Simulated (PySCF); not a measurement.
C2H3N, SMILES CC#N. Atoms are numbered in the order given.

```xyz
6

C      0.0000     0.0000    -1.1786
C      0.0000     0.0000     0.2831
N      0.0000     0.0000     1.4313
H     -0.8885     0.5130    -1.5487
H      0.8885     0.5130    -1.5487
H      0.0000    -1.0259    -1.5487
```

The structure is a stationary point at ωB97X-D3(BJ)/def2-TZVP.

Level of theory: CAM-B3LYP/def2-TZVPD run with PySCF.

Mulliken values depend strongly on the basis, most of all with diffuse functions as here. ESP charges are fitted to the potential on shells at 1.4 to 2.0 van der Waals radii. Atomic charges (e):

```
atom  ESP fit  Mulliken    IAO  meta-Löwdin
----  -------  --------  -----  -----------
C1        [?]     -0.76  -0.45        -0.35
C2        [?]      0.12   0.15         0.12
N3        [?]     -0.19  -0.26        -0.24
H4        [?]      0.28   0.19         0.16
H5        [?]      0.28   0.19         0.16
H6        [?]      0.28   0.19         0.16
```

Q: Some entries are withheld; supply them. (Estimate from the structure and the level; the computed values follow.)

A: 
- C1, ESP fit: -0.60
- C2, ESP fit: 0.50
- N3, ESP fit: -0.52
- H4, ESP fit: 0.21
- H5, ESP fit: 0.21
- H6, ESP fit: 0.21
